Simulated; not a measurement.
A run for the program: U-wB97X-V/cc-pVTZ on C2H6 (SMILES CC), a point of a bond scan (R = 1.679 Å).

Input:
```yaml
crystal:
  periodic: [false, false, false]
  atoms:
    - {symbol: C, position_ang: [-0.75865626, 0.08123672, -0.01306026]}
    - {symbol: C, position_ang: [0.91038751, -0.09748406, 0.01567231]}
    - {symbol: H, position_ang: [-1.21870224, -0.60097645, -0.73077537]}
    - {symbol: H, position_ang: [-1.04441455, 1.09685832, -0.29417772]}
    - {symbol: H, position_ang: [-1.19697452, -0.12537619, 0.96538764]}
    - {symbol: H, position_ang: [1.19614580, -1.11310566, 0.29678977]}
    - {symbol: H, position_ang: [1.37043349, 0.58472911, 0.73338742]}
    - {symbol: H, position_ang: [1.34870577, 0.10912885, -0.96277559]}
basis:
  gaussian:
    orbitals: cc-pVTZ
hamiltonian:
  xc: {name: wB97X-V}
magnetization: {spin_polarized: true, initial_magnetization: 0}
```

The log:

```
WARN dft: RAYON_NUM_THREADS=1 ignored (pool sized by the plan → 1); use --threads N
Functional definition: wB97X-V
integrals: 0.05 GiB planned
688 factors; their error is unknown
integrals: 0.08 GiB planned
204 factors; integrals over basis functions are off by at most 1.1e-5 eV
mean field: 0.70 GiB planned
mean field evaluation 1: about -2169.7445 eV, gradient 2.2e1 eV
mean field evaluation 2: about -2170.9838 eV, gradient 1.5e1 eV
mean field evaluation 4: about -2171.9936 eV, gradient 1.8e-1 eV
mean field evaluation 8: about -2171.9899 eV, gradient 2.3e-2 eV
mean field -2171.98990736 eV, -79.8191568680 hartree, gradient 8.4e-6 eV, S^2 0.000000; 0 other end points of the search recorded, 0 dependent functions left out
reference -2171.98990576 eV, -79.8191568092 hartree; 9, 9 occupied and 135, 135 virtual orbitals, 688 factors
Total energy: -2171.98990576 eV, -79.8191568092 hartree
```

Self-consistency was reached.

Cost: around 8 core-seconds (rough).
